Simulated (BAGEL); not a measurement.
**C2H3O+ (SMILES CC#[O+]): B3LYP/6-31G(d) (density fitting with qzvpp-jkfit, spherical functions)**

What is the energy change on altering one bond length of C2H3O+ at B3LYP/6-31G* (density fitting with qzvpp-jkfit, spherical functions)? 

The calculation is run with BAGEL 1.2.2.

6 further runs of the same task are left out: 4 that didn't finish, 2 set aside as unsound or not needed.

### Step 1. The structure to begin with

The species is C2H3O+ (6 atoms), meant as a singlet with charge +1. SMILES: `CC#[O+]`. The coordinates come from a PBE0-D4/def2-TZVP relaxation.

Bond lengths: C1–C2 1.418 Å, C2–O3 1.111 Å, C1–H4 1.098 Å, C1–H5 1.098 Å, C1–H6 1.098 Å. Angles: C1–C2–O3 180.0°, C2–C1–H4 108.3°, C2–C1–H5 108.3°, C2–C1–H6 108.3°, H4–C1–H5 110.6°, H4–C1–H6 110.6°, H5–C1–H6 110.6°.

### Step 2. A single-point energy at B3LYP/6-31G(d) (density fitting with qzvpp-jkfit, spherical functions)

The input, dft.json:

```json
{ "bagel" : [

{
  "title" : "molecule",
  "basis" : "6-31gs.json",
  "df_basis" : "qzvpp-jkfit",
  "angstrom" : true,
  "geometry" : [
    { "atom" : "C", "xyz" : [      -0.321600,       0.308400,      -0.192600 ] },
    { "atom" : "C", "xyz" : [       0.617700,      -0.592600,       0.370000 ] },
    { "atom" : "O", "xyz" : [       1.353900,      -1.298000,       0.810700 ] },
    { "atom" : "H", "xyz" : [      -0.073700,       0.447100,      -1.253200 ] },
    { "atom" : "H", "xyz" : [      -1.324100,      -0.126000,      -0.083500 ] },
    { "atom" : "H", "xyz" : [      -0.252100,       1.261200,       0.348500 ] }
  ]
},

{ "title" : "ks", "xc_func" : "b3lyp", "charge" : 1 },

{ "title" : "print", "file" : "orbitals.molden", "orbitals" : true }

]}
```

The basis set 6-31G* is read from a file made from the Basis Set Exchange's data (not shown).

Launch:

```
BAGEL_NUM_THREADS=1 BAGEL dft.json > dft.out
```

What it wrote, cut to the lines that bear on the results:

```text
* using 1 threads per process

  ===============================================================
  ===============================================================

  *** Geometry ***

  { "atom" : "C", "xyz" : [     -0.607736,      0.582792,     -0.363961 ] },
  { "atom" : "C", "xyz" : [      1.167284,     -1.119852,      0.699199 ] },
  { "atom" : "O", "xyz" : [      2.558500,     -2.452865,      1.532001 ] },
  { "atom" : "H", "xyz" : [     -0.139273,      0.844897,     -2.368205 ] },
  { "atom" : "H", "xyz" : [     -2.502186,     -0.238105,     -0.157792 ] },
  { "atom" : "H", "xyz" : [     -0.476400,      2.383323,      0.658570 ] },

  Number of auxiliary basis functions:      281

  Since a DF basis is specified, we compute 2- and 3-index integrals:
    o Being stored without compression. Storage requirement is 0.005 GB

  Number of basis functions:       48
  Number of electrons      :       23

    * METHOD: MOLECULE                             0.05

  *** Kohn-Sham DFT ***

    * Removing 9541 points whose weight is below 1.00e-10
    * Grid points: 79895

  === Nuclear Repulsion ===
    64.7081351601

       - DIIS with orbital gradients will be used.

  === KS iteration (b3lyp / 6-31gs.json) ===
      0       -127.61954142          0.19754917           0.12
      1       -114.05655163          0.20159694           0.10
      2       -122.01809383          0.24156823           0.09
      3       -140.06582414          0.17618578           0.09
      4       -147.62199877          0.17163941           0.09
      5       -146.87311792          0.17565195           0.09
      6       -145.73725495          0.18991432           0.09
      7       -116.64728339          0.19248062           0.09
      8       -144.55928518          0.20646932           0.09
      9       -137.29298944          0.23236200           0.09
     10       -144.48136200          0.19747229           0.09
     11       -144.92363923          0.19343190           0.09
     12       -141.02245768          0.20659781           0.09
     13       -117.21445196          0.19360249           0.09
     14       -144.50212915          0.20507707           0.09
     15       -144.69915791          0.20145336           0.09
     16       -138.91835733          0.23328981           0.09
     17       -138.32857234          0.22923062           0.08
     18       -140.03124243          0.23492686           0.09
     19       -116.19853368          0.19406545           0.09
     20       -144.51764541          0.19279206           0.09
     21       -145.76193960          0.18742235           0.09
     22       -140.81163629          0.21169058           0.09
     23       -145.30092673          0.19559753           0.09
     24       -144.71336839          0.20858713           0.09
     25       -117.20343092          0.19408816           0.09
     26       -143.27969079          0.22871429           0.09
[... 46 lines of this table left out ...]
     73       -131.42328790          0.25336509           0.09
     74       -152.55357414          0.04657796           0.08
     75       -152.79807593          0.03240058           0.08
     76       -152.87168320          0.01958772           0.08
     77       -152.91912305          0.00250384           0.09
     78       -152.92007562          0.00052691           0.09
     79       -152.92011768          0.00006880           0.09
     80       -152.92011827          0.00001787           0.09
     81       -152.92011831          0.00000220           0.09
     82       -152.92011831          0.00000084           0.09
     83       -152.92011831          0.00000030           0.09
     84       -152.92011831          0.00000007           0.08
     85       -152.92011831          0.00000001           0.09
    * SCF iteration converged.

    * Permanent dipole moment:
           (    0.709894,    -0.680385,     0.425037) a.u.

    * METHOD: KS                                   7.67

    * METHOD: PRINT                                0.00

  ===============================================================
```

Run time: 8.1 s. Hardware: 1 thread of Arm Neoverse V2, shared host; peak memory 0.2 GiB.

### Step 3. The distorted shape

The input, calc.json:

```json
{ "bagel" : [

{
  "title" : "molecule",
  "basis" : "6-31gs.json",
  "df_basis" : "qzvpp-jkfit",
  "angstrom" : true,
  "geometry" : [
    { "atom" : "C", "xyz" : [      -0.332024,       0.165496,      -0.273756 ] },
    { "atom" : "C", "xyz" : [       0.607276,      -0.735504,       0.288844 ] },
    { "atom" : "O", "xyz" : [       1.343476,      -1.440904,       0.729544 ] },
    { "atom" : "H", "xyz" : [      -0.084124,       0.304196,      -1.334356 ] },
    { "atom" : "H", "xyz" : [      -1.334524,      -0.268904,      -0.164656 ] },
    { "atom" : "H", "xyz" : [      -0.252100,       1.261200,       0.348500 ] }
  ]
},

{
  "title" : "ks",
  "xc_func" : "b3lyp",
  "charge" : 1
},

{
  "title" : "print",
  "file" : "orbitals.molden",
  "orbitals" : true
}

]}
```

The basis set 6-31G* is read from a file made from the Basis Set Exchange's data (not shown).

Launch:

```
BAGEL_NUM_THREADS=1 BAGEL calc.json > calc.out
```

What it wrote:

```text
* using 1 threads per process

  ===============================================================
  ===============================================================

  *** Geometry ***

  { "atom" : "C", "xyz" : [     -0.627434,      0.312742,     -0.517324 ] },
  { "atom" : "C", "xyz" : [      1.147585,     -1.389901,      0.545836 ] },
  { "atom" : "O", "xyz" : [      2.538802,     -2.722914,      1.378638 ] },
  { "atom" : "H", "xyz" : [     -0.158971,      0.574847,     -2.521567 ] },
  { "atom" : "H", "xyz" : [     -2.521885,     -0.508155,     -0.311155 ] },
  { "atom" : "H", "xyz" : [     -0.476400,      2.383323,      0.658570 ] },

  Number of auxiliary basis functions:      281

  Since a DF basis is specified, we compute 2- and 3-index integrals:
    o Being stored without compression. Storage requirement is 0.005 GB

  Number of basis functions:       48
  Number of electrons      :       23

    * METHOD: MOLECULE                             0.05

  *** Kohn-Sham DFT ***

    * Removing 9321 points whose weight is below 1.00e-10
    * Grid points: 80115

  === Nuclear Repulsion ===
    64.1532462393

       - DIIS with orbital gradients will be used.

  === KS iteration (b3lyp / 6-31gs.json) ===
      0       -127.75895209          0.19563178           0.11
      1       -114.50670960          0.19984245           0.09
      2       -122.36387967          0.24126455           0.08
      3       -140.04555854          0.17482864           0.08
      4       -147.38799327          0.17173765           0.08
      5       -146.83888587          0.17464968           0.08
      6       -145.78091015          0.18861662           0.08
      7       -116.61724588          0.19168692           0.08
      8       -145.47384612          0.19142555           0.08
      9       -137.91669774          0.22623280           0.08
     10       -142.41072199          0.21391606           0.09
     11       -141.21104406          0.20176083           0.08
     12       -145.02378422          0.19058001           0.08
     13       -117.25738739          0.19054353           0.09
     14       -144.40790059          0.19998608           0.08
     15       -141.92238209          0.22394200           0.08
     16       -139.45290252          0.22699191           0.09
     17       -145.65938509          0.18967092           0.08
     18       -145.70155031          0.18874406           0.08
     19       -117.02981557          0.19256534           0.08
     20       -142.34220583          0.19631373           0.08
     21       -140.58639525          0.21420680           0.08
     22       -140.89405109          0.21728706           0.08
     23       -145.24928645          0.19256815           0.08
     24       -146.27487958          0.18329698           0.08
     25       -116.95261639          0.19179219           0.08
     26       -145.97629990          0.18584174           0.08
     27       -138.42511462          0.21407202           0.08
     28       -141.19922182          0.21703703           0.08
     29       -141.30412457          0.21505624           0.08
     30       -143.49134623          0.20303838           0.08
     31       -116.37072599          0.19073131           0.08
     32       -144.99488946          0.19088967           0.08
     33       -142.89858106          0.21273398           0.09
     34       -144.94410237          0.19539139           0.08
     35       -138.04284935          0.22485041           0.08
     36       -145.35767006          0.19031222           0.09
     37       -117.20018879          0.19219258           0.09
     38       -142.33673096          0.19596555           0.08
     39       -145.17078860          0.19368296           0.08
     40       -140.23548717          0.21222405           0.08
     41       -140.09486250          0.21791895           0.08
     42       -143.93515911          0.20872553           0.08
     43       -116.47440315          0.19181323           0.09
     44       -142.45998949          0.21983657           0.08
     45       -143.93396077          0.20975324           0.08
     46       -146.73797760          0.17405264           0.09
     47       -142.08561974          0.21516417           0.08
     48       -145.35154119          0.19610569           0.08
     49       -117.03760697          0.19070314           0.08
     50       -142.22927377          0.23015065           0.08
     51       -141.99348174          0.23243021           0.08
     52       -139.31831676          0.21680452           0.08
     53       -141.94564266          0.20873476           0.08
     54       -139.23306477          0.20856473           0.08
     55       -115.64756698          0.19340419           0.08
     56       -139.32761829          0.20382462           0.09
     57       -148.08042443          0.17214188           0.09
     58       -143.43179341          0.20109027           0.08
     59       -142.82445958          0.20052752           0.09
     60       -141.72322451          0.20638318           0.09
     61       -119.50605913          0.19002364           0.09
     62       -142.33960708          0.21258187           0.08
     63       -149.47886967          0.14837945           0.08
     64       -147.41363364          0.16820538           0.09
     65       -147.39836142          0.17158852           0.09
     66       -146.14888331          0.17952059           0.09
     67       -144.00232479          0.19350342           0.09
     68       -152.76759939          0.03045273           0.09
     69       -152.89932830          0.00765433           0.08
     70       -152.90546668          0.00437563           0.08
     71       -152.90830438          0.00102863           0.09
     72       -152.90843986          0.00024335           0.08
     73       -152.90844840          0.00002172           0.09
     74       -152.90844846          0.00000562           0.09
     75       -152.90844846          0.00000108           0.09
     76       -152.90844846          0.00000029           0.09
     77       -152.90844846          0.00000023           0.09
     78       -152.90844846          0.00000005           0.09
     79       -152.90844846          0.00000001           0.09
     80       -152.90844846          0.00000000           0.09
    * SCF iteration converged.

    * Permanent dipole moment:
           (    0.725551,    -0.753040,     0.406179) a.u.

    * METHOD: KS                                   7.11

    * METHOD: PRINT                                0.00

  ===============================================================
```

Run time: 7.5 s. Hardware: 1 thread of Arm Neoverse V2, shared host; peak memory 0.2 GiB.

### Step 4. Results

Level: B3LYP/6-31G* (density fitting with qzvpp-jkfit, spherical functions).

```
                                                         quantity          value
                                        first shape: total energy  -152.92012 Eh
                                         first shape: HOMO energy      -18.92 eV
                                         first shape: LUMO energy       -8.52 eV
                                       first shape: HOMO–LUMO gap       10.40 eV
                                    distorted shape: total energy  -152.90845 Eh
                                     distorted shape: HOMO energy      -18.29 eV
                                     distorted shape: LUMO energy       -8.56 eV
                                   distorted shape: HOMO–LUMO gap        9.73 eV
energy change with the C1–H6 bond stretched from 1.098 to 1.263 Å       0.318 eV
```

In words: With the C1–H6 bond stretched from 1.098 to 1.263 Å the energy rises by 0.32 eV (7.3 kcal/mol). The first shape isn't relaxed at this level, so the change isn't measured from a minimum.
